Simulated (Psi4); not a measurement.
# [NO2]+ (SMILES O=[N+]=O) at B3LYP/6-31G(d) (spherical functions)

What is the energy change on altering one bond length of [NO2]+ at B3LYP/6-31G* (spherical functions)? 

The calculation is run with Psi4 1.11.

**1. The molecule**

The species is [NO2]+ (3 atoms), meant as a singlet with charge +1. As SMILES, `O=[N+]=O`. The shape is that of a PBE0-D4/def2-TZVP optimisation.

Bond lengths: O1–N2 1.110 Å, N2–O3 1.110 Å. Angles: O1–N2–O3 180.0°.

**2. Energy and forces at B3LYP/6-31G(d) (spherical functions)**

The input, calc.in:

```
memory 2200 mb

molecule m {
  1 1
  O     -1.08277527     1.75181391    -0.39604880
  N     -0.00001890    -0.00001890     0.00000000
  O      1.08279417    -1.75179501     0.39604880
  units au
  symmetry c1
}

set puream true
set e_convergence 1e-09
set d_convergence 1e-08
set scf_type pk
set dft_radial_points 99
set dft_spherical_points 590

energy_value, wavefunction = gradient("b3lyp/6-31G*", return_wfn=True)
```

On the command line:

```console
$ psi4 -n 1 calc.in calc.out
```

calc.out, shortened:

```text
[...]
  Running in c1 symmetry.
[...]
  Nuclear repulsion =   68.664162361828446
[...]
  Multiplicity = 1
[...]
  Nalpha       = 11
  Nbeta        = 11
[...]
    Number of basis functions: 42
[...]
   @RKS iter   1:  -204.62586606814159    5.63948e-01   1.13432e-02 ADIIS/DIIS
[...]
   @RKS iter   9:  -204.70703686950688   -9.80549e-12   7.23975e-10 DIIS
[...]
    Orbital Energies [Eh]
    ---------------------
    Doubly Occupied:
       1A    -19.686987     2A    -19.686903     3A    -15.022371
       4A     -1.736212     5A     -1.629979     6A     -1.009820
       7A     -0.995209     8A     -0.995209     9A     -0.946734
      10A     -0.769051    11A     -0.769051
[...]
  @RKS Final Energy:  -204.70703686950688
   => Energetics <=
    Nuclear Repulsion Energy =             68.6641623618284456
    One-Electron Energy =                -406.5398038613724339
    Two-Electron Energy =                 152.2548553956424655
    DFT Exchange-Correlation Energy =     -19.0862507656053673
    Empirical Dispersion Energy =           0.0000000000000000
    VV10 Nonlocal Energy =                  0.0000000000000000
    Total Energy =                       -204.7070368695068794
[...]
 Multipole Moments:
 ------------------------------------------------------------------------------------
     Multipole            Electronic (a.u.)      Nuclear  (a.u.)        Total (a.u.)
 ------------------------------------------------------------------------------------
 L = 1.  Multiply by 2.5417464519 to convert [e a0] to [Debye]
 Dipole X            :         -0.0000128            0.0000001           -0.0000127
 Dipole Y            :          0.0000006           -0.0000000            0.0000006
 Dipole Z            :         -0.0000171            0.0000000           -0.0000171
 Magnitude           :                                                    0.0000213
[...]
  -Total Gradient:
     Atom            X                  Y                   Z
    ------   -----------------  -----------------  -----------------
       1        0.000003186431    -0.000000142038    -0.050603324576
       2       -0.000004490829     0.000000200183    -0.000023714184
       3        0.000001302476    -0.000000058059     0.050627038515
[...]
```

It took 6.3 s on 1 thread of Intel Xeon Platinum 8259CL at 2.50GHz (Skylake/Cascade Lake), shared host; peak memory 0.41 GiB.

**3. The distorted shape, same level**

The input, no2.xyz:

```xyz
3
NO2
O     -0.859484     1.390565    -0.314377
N     -0.000010    -0.000010     0.000000
O      0.572990    -0.927010     0.209580
```

The input, job.py:

```python
import psi4

psi4.set_memory('2200 MB')
psi4.set_num_threads(1)
psi4.set_output_file('run.log', False)

with open('no2.xyz') as f:
    atoms = ''.join(f.readlines()[2:])
mol = psi4.geometry('1 1\n' + atoms + 'symmetry c1\nno_reorient\nno_com')

psi4.set_options({
    'basis': '6-31G*',
    'puream': True,
    'e_convergence': 1e-09,
    'd_convergence': 1e-08,
    'scf_type': 'pk',
    'dft_radial_points': 99,
    'dft_spherical_points': 590,
})

e_tot = psi4.gradient('b3lyp', molecule=mol)
print('gradient / Eh bohr^-1')
print(e_tot.np.round(6))
```

On the command line:

```console
$ python job.py
```

run.log, shortened:

```text
[...]
  Running in c1 symmetry.
[...]
  Nuclear repulsion =   56.710993319376783
[...]
  Multiplicity = 1
[...]
  Nalpha       = 11
  Nbeta        = 11
[...]
    Number of basis functions: 42
[...]
   @RKS iter   1:  -204.37665764087694    4.12006e-02   1.36691e-02 ADIIS/DIIS
[...]
   @RKS iter  13:  -204.55059109226784   -1.98952e-13   1.17084e-09 DIIS
[...]
    Orbital Energies [Eh]
    ---------------------
    Doubly Occupied:
       1A    -19.755308     2A    -19.630854     3A    -14.990154
       4A     -1.718128     5A     -1.307031     6A     -1.067060
       7A     -0.942934     8A     -0.942934     9A     -0.923916
      10A     -0.673209    11A     -0.673209
[...]
  @RKS Final Energy:  -204.55059109226784
   => Energetics <=
    Nuclear Repulsion Energy =             56.7109933193767830
    One-Electron Energy =                -383.7154652845795226
    Two-Electron Energy =                 141.3093370989870721
    DFT Exchange-Correlation Energy =     -18.8554562260521656
    Empirical Dispersion Energy =           0.0000000000000000
    VV10 Nonlocal Energy =                  0.0000000000000000
    Total Energy =                       -204.5505910922678368
[...]
 Multipole Moments:
 ------------------------------------------------------------------------------------
     Multipole            Electronic (a.u.)      Nuclear  (a.u.)        Total (a.u.)
 ------------------------------------------------------------------------------------
 L = 1.  Multiply by 2.5417464519 to convert [e a0] to [Debye]
 Dipole X            :          4.4323124           -4.3312939            0.1010185
 Dipole Y            :         -7.1712393            7.0078037           -0.1634356
 Dipole Z            :          1.6212505           -1.5843010            0.0369495
 Magnitude           :                                                    0.1956559
[...]
  -Total Gradient:
     Atom            X                  Y                   Z
    ------   -----------------  -----------------  -----------------
       1       -0.062750872496     0.101527651486    -0.022953007484
       2        0.043470081987    -0.070336186627     0.015901025300
       3        0.019280761847    -0.031191421445     0.007051972116
[...]
```

The script printed:

```text
gradient / Eh bohr^-1
[[-0.062751  0.101528 -0.022953]
 [ 0.04347  -0.070336  0.015901]
 [ 0.019281 -0.031191  0.007052]]
```

Run time: 7.2 s. Hardware: 1 thread of Intel Xeon Platinum 8259CL at 2.50GHz (Skylake/Cascade Lake), shared host; peak memory 0.4 GiB.

**4. What came out**

Level: B3LYP/6-31G* (spherical functions).

| quantity | value |
| --- | --- |
| first shape: total energy | -204.70704 Eh |
| first shape: HOMO energy | -20.93 eV |
| first shape: LUMO energy | -11.17 eV |
| first shape: HOMO–LUMO gap | 9.76 eV |
| first shape: largest force on an atom | 2.603 eV/Å |
| distorted shape: total energy | -204.55059 Eh |
| distorted shape: HOMO energy | -18.32 eV |
| distorted shape: LUMO energy | -13.65 eV |
| distorted shape: HOMO–LUMO gap | 4.67 eV |
| distorted shape: largest force on an atom | 6.250 eV/Å |
| energy change with the O1–N2 bond stretched from 1.110 to 1.665 Å | 4.257 eV |

In words: With the O1–N2 bond stretched from 1.110 to 1.665 Å the energy rises by 4.26 eV (411 kJ/mol). The first shape isn't relaxed at this level, so the change isn't measured from a minimum. The largest force (first shape) is 2.60 eV/Å: the shape isn't a stationary point for this species at this level.
